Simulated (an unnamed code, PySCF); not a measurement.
Protons, H atoms and electrons added to or taken from CC(=O)O. Gas-phase values, no solvent. One relaxed conformer stands for each flexible species; it need not be the lowest. Strings in code marks are SMILES.

Quantity: vertical ionisation energy (energy after one electron is removed minus that of the parent at the parent's geometry), in eV.

Level 1: frozen-core MP2/cc-pVTZ // B3LYP-D3(BJ)/def2-TZVP (unnamed code)
Level 2: PBE/6-31G* // B3LYP-D3(BJ)/def2-TZVP (PySCF)
Level 3: SVWN5/6-31G* // B3LYP-D3(BJ)/def2-TZVP (PySCF)
Level 4: HF/6-31G* // B3LYP-D3(BJ)/def2-TZVP (PySCF)

```tsv
species	level 1	level 2	level 3	level 4
`CC(=O)O` (O–C–O–H torsion 0°)	11.17	10.30	10.56	9.42
```
